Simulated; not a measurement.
Input for the program: R-RI-MP2/aug-cc-pV(T+d)Z on CH4S (SMILES CS) with ghost functions, monomers drawn apart or pushed together. Files ending in .json are basis or fitting sets from the Basis Set Exchange.

Input:
```yaml
crystal:
  periodic: [false, false, false]
  atoms:
    - {symbol: C, position_ang: [-0.37187369, 0.51649061, 5.92906541]}
    - {symbol: S, position_ang: [-0.21224962, -1.08949883, 5.08059985]}
    - {symbol: H, position_ang: [-1.27920794, 1.03375441, 5.62393312]}
    - {symbol: H, position_ang: [-0.43062544, 0.30137957, 6.99466955]}
    - {symbol: H, position_ang: [0.49597897, 1.14636229, 5.74458075]}
    - {symbol: H, position_ang: [-0.15939681, -0.60245397, 3.82640871]}
basis:
  gaussian:
    orbitals: aug-cc-pV_T+d_Z.json
    fitting: {mean_field: def2-universal-JKFIT, correlation: aug-cc-pVTZ-RIFIT.json}
    ghost_atoms:
      - {symbol: O, position_ang: [-0.03098846, 0.48258715, 0.03750103]}
      - {symbol: H, position_ang: [-0.75444394, 0.09814165, -0.46915380]}
      - {symbol: H, position_ang: [0.77515782, 0.20624057, -0.41157500]}
magnetization: {spin_polarized: false}
correlation: {method: mp2, electrons: outside_noble_gas}
scf: {lower_state_search: off}
```

Program output:

```
WARN dft: RAYON_NUM_THREADS=1 ignored (pool sized by the plan → 1); use --threads N
Functional definition: HF
these checks for a lower state are left out or cut short: stability, starts, cluster_reference, orbital_swaps, neighbouring_geometries, increment
integrals: 0.25 GiB planned
388 factors; integrals over basis functions are off by at most 1.3e0 eV
mean field: 0.44 GiB planned
mean field evaluation 1: about -11910.7718 eV, gradient 2.1e1 eV
mean field evaluation 2: about -11911.8463 eV, gradient 8.0e0 eV
mean field evaluation 4: about -11912.0417 eV, gradient 5.0e-1 eV
mean field -11912.04346847 eV, -437.7595231933 hartree, gradient 1.6e-6 eV, S^2 0.000000; 0 other end points of the search recorded, 0 dependent functions left out
6 core orbitals not correlated
635 factors; their error is unknown
reference -11912.04346847 eV, -437.7595231933 hartree; 7, 7 occupied and 272, 272 virtual orbitals, 635 factors
second order -10.08746325 eV of doubles, -0.00000000 eV of singles
Total energy: -11922.13093172 eV, -438.1302306303 hartree
Checks for a lower state left out: stability, starts, cluster_reference, orbital_swaps, neighbouring_geometries, increment
```

The calculation finished and met its thresholds.

Cost: roughly 2.0 core-seconds.
